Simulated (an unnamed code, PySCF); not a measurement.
Molecule: CH₂N, charge 0, multiplicity 2. It need not be the lowest isomer of its formula. SMILES: [CH2][N]
Geometry: optimised at B3LYP-D3(BJ)/def2-TZVP (unnamed code).

Quantity: atomisation energy (electronic, to ground-state atoms), in kcal/mol. Correlated levels leave the core frozen unless marked. Open shells are spin-unrestricted. No spin-orbit coupling. No relativistic terms. The coupled-cluster limit lacks core correlation, which all-electron functionals hold. CBS marks a two-point X^-3 extrapolation of the correlation energy; Hartree-Fock from the larger set.

The UHF reference is spin-contaminated (<S^2> 0.18 over the pure value in the largest basis). 

```tsv
level	program	atomisation energy (kcal/mol)
PBE/def2-TZVPD	unnamed code	359.3
PBE-D4/def2-TZVPD	unnamed code + dftd4	359.9
revPBE/def2-TZVPD	unnamed code	347.6
BP86-D3(BJ)/def2-TZVPD	PySCF + dftd3	[?]
M06-L-D4/def2-TZVPD	PySCF + dftd4	[?]
PBE0/def2-QZVPP	unnamed code	347.1
CCSDT(Q)/cc-pVDZ	unnamed code	311.7
CCSD(T)/CBS(def2-TZVPPD,def2-QZVPPD)	unnamed code	341.4
```

**Question.** What belongs in the gaps?

**Answer.** 
- BP86-D3(BJ)/def2-TZVPD, atomisation energy (kcal/mol): 364.2
- M06-L-D4/def2-TZVPD, atomisation energy (kcal/mol): 344.8
